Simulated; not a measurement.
**Molecular dynamics of AlClFH**

Input file:

```yaml
crystal:
  periodic: [false, false, false]
  atoms:
    - { symbol: Al, position_ang: [-0.015734, 0.0, -0.029482] }
    - { symbol: F, position_ang: [-0.049485, 0.0, 1.668938] }
    - { symbol: H, position_ang: [1.367133, 0.0, -0.795666] }
    - { symbol: Cl, position_ang: [-1.882115, 0.0, -1.04879] }
basis:
  gaussian: { orbitals: cc-pVDZ }
hamiltonian:
  xc: pbe
md:
  timestep: 0.5
  n_steps: 500
  ensemble: nvt_langevin
  temperature: 1000.0
  initial_velocities: maxwell_boltzmann
  seed: 726366
  friction: 0.01
```

Launched with:

```bash
$ dft run input.yaml --threads 1 --pin off --max-ram 2048MiB --backend cpu --events-out ev --progress --plain --runs-dir out
```

It starts from a relaxed structure.

Output, in part (step lines, the closing report, with atoms numbered from 0):

```
md step     0: t =     0.00 fs  T =   750.0 K  F+E_penalty+E_count = -21844.76741572 eV  E_kin = 0.387780 eV  (26 SCF iters)
md step     1: t =     0.50 fs  T =   803.0 K  F+E_penalty+E_count = -21844.76595998 eV  E_kin = 0.415194 eV  (24 SCF iters)
md step     2: t =     1.00 fs  T =   805.4 K  F+E_penalty+E_count = -21844.76151927 eV  E_kin = 0.416439 eV  (25 SCF iters)
md step     3: t =     1.50 fs  T =   672.9 K  F+E_penalty+E_count = -21844.75472072 eV  E_kin = 0.347923 eV  (25 SCF iters)
md step     4: t =     2.00 fs  T =   701.2 K  F+E_penalty+E_count = -21844.74653209 eV  E_kin = 0.362568 eV  (25 SCF iters)
md step     5: t =     2.50 fs  T =   650.6 K  F+E_penalty+E_count = -21844.73690056 eV  E_kin = 0.336361 eV  (25 SCF iters)
md step     6: t =     3.00 fs  T =   659.6 K  F+E_penalty+E_count = -21844.72529586 eV  E_kin = 0.341015 eV  (25 SCF iters)
md step     7: t =     3.50 fs  T =   652.3 K  F+E_penalty+E_count = -21844.71231211 eV  E_kin = 0.337279 eV  (25 SCF iters)
[... lines left out ...]
md step   497: t =   248.50 fs  T =   906.0 K  F+E_penalty+E_count = -21844.57083677 eV  E_kin = 0.468430 eV  (25 SCF iters)
md step   498: t =   249.00 fs  T =   948.2 K  F+E_penalty+E_count = -21844.57382155 eV  E_kin = 0.490258 eV  (25 SCF iters)
md step   499: t =   249.50 fs  T =   988.2 K  F+E_penalty+E_count = -21844.57701965 eV  E_kin = 0.510916 eV  (25 SCF iters)
md step   500: t =   250.00 fs  T =  1062.0 K  F+E_penalty+E_count = -21844.57870064 eV  E_kin = 0.549079 eV  (24 SCF iters)
Total energy: -21844.57873839 eV, -802.7734618486 hartree
Atom 0 at    -0.400910    -0.522889     0.856099 Å, force     0.730609    -0.449656    -0.475653 eV/Å
Atom 1 at     0.871193    -0.511047     2.040800 Å, force    -0.837430     0.308027    -0.620535 eV/Å
Atom 2 at    -1.202636    -1.888010     0.596699 Å, force    -0.030991     0.242135     0.364369 eV/Å
Atom 3 at    -0.589433     0.814262    -0.852092 Å, force     0.137812    -0.100507     0.731819 eV/Å
Dipole moment:    -0.247098    -0.058709     0.116728 e Å
```

The steps, from the saved trajectory:

```
time (fs)  T (K)  potential energy less start (eV)
      0.0    750                             0.000
      8.0    564                             0.203
     16.0    685                             0.226
     24.0    868                             0.174
     32.0    841                             0.188
     40.0    868                             0.165
     48.0    960                             0.127
     56.0    529                             0.157
     64.0    821                             0.105
     72.0    566                             0.178
     80.0    526                             0.119
     88.0    487                             0.090
     96.0    425                             0.137
    104.0    463                             0.124
    112.0    843                             0.131
    120.0   1047                             0.098
    128.0    923                             0.076
    136.0   1027                             0.045
    144.0    866                             0.125
    152.0    806                             0.155
    160.0    680                             0.153
    168.0    834                             0.080
    176.0   1193                             0.071
    184.0    779                             0.123
    192.0    544                             0.126
    200.0    602                             0.126
    208.0    832                             0.044
    216.0    797                             0.087
    224.0   1034                             0.036
    232.0    930                             0.086
    240.0    742                             0.187
    248.0    983                             0.198
```

The run went to its last step. The mean temperature of the second half is 13 % below the set value. A run of 0.25 ps of so small a system gives no equilibrium averages.

The same pairs are bonded in the first frame and the last. Pairs count as bonded within 1.25 times the sum of covalent radii (0.12 Å more for H–H).

Last frame:

```xyz
4
Properties=species:S:1:pos:R:3
Al -0.401 -0.523 0.856
F 0.871 -0.511 2.041
H -1.203 -1.888 0.597
Cl -0.589 0.814 -0.852
```

Time of the run: 8.9 min on 1 thread of Arm Neoverse V1, with other jobs on the host, peak memory 0.093 GiB.
